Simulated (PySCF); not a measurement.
Isomers of C5H10O. Theory: PBE0-D3(BJ)/def2-SVP geometry optimisation, gas phase in PySCF. One conformer each; no zero-point energy, no entropy. No frequencies were run at this level. Point groups hold within 0.08 Å.

Question: Order them by energy at this level, lowest first, and give relative energies in kJ/mol.
A. `[CH2:1]1[CH2:2][CH2:3][O:4][CH2:5][CH2:6]1` with C6–C1–C2–C3 51°, C1–C2–C3–O4 -56°, C2–C3–O4–C5 60°, C3–O4–C5–C6 -60°
B. `[CH3:1][CH2:2][C:3](=[O:4])[CH2:5][CH3:6]` with C1–C2–C3–O4 0°, C2–C3–C5–C6 -179°
C. `[CH2:1]=[CH:2][C@H:3]([OH:4])[CH2:5][CH3:6]` with C1–C2–C3–O4 -124°, C2–C3–O4–H 54°, C2–C3–C5–C6 -66°

Answer: B (0.0), A (19.3), C (95.7).

As drawn, the lowest has a C=O bond, which the highest lacks; the highest has an O–H bond and a C=C bond outside aromatic rings, which the lowest lacks.

```json
{"SMILES": "CCC(=O)CC", "E (Eh)": "-271.27418", "E rel (kJ/mol)": "0.0", "dipole (D)": "2.59", "point group": "C2v", "A, B, C (MHz)": "8981, 1967, 1681"}
{"SMILES": "C1CCOCC1", "E (Eh)": "-271.26682", "E rel (kJ/mol)": "19.3", "dipole (D)": "1.38", "point group": "Cs", "A, B, C (MHz)": "4712, 4538, 2620"}
{"SMILES": "C=C[C@H](O)CC", "E (Eh)": "-271.23774", "E rel (kJ/mol)": "95.7", "dipole (D)": "1.32", "point group": "C1", "A, B, C (MHz)": "3952, 3028, 1888"}
```

As an exercise, what shares would exp(−E/RT) give at 500 K from these electronic energies alone (no entropy, no degeneracies)?

RT = 4.157 kJ/mol: CCC(=O)CC 99.1 %, C1CCOCC1 0.9 %, C=C[C@H](O)CC under 0.1 %.

Timing: 3 timed runs behind this (PBE0-D3(BJ)/def2-SVP geometry optimisation; inputs of 16 atoms) took 40 to 80 s of wall time each, on one thread of Intel Xeon Platinum 8488C (where recorded). Some hosts were shared, so the times are rough.
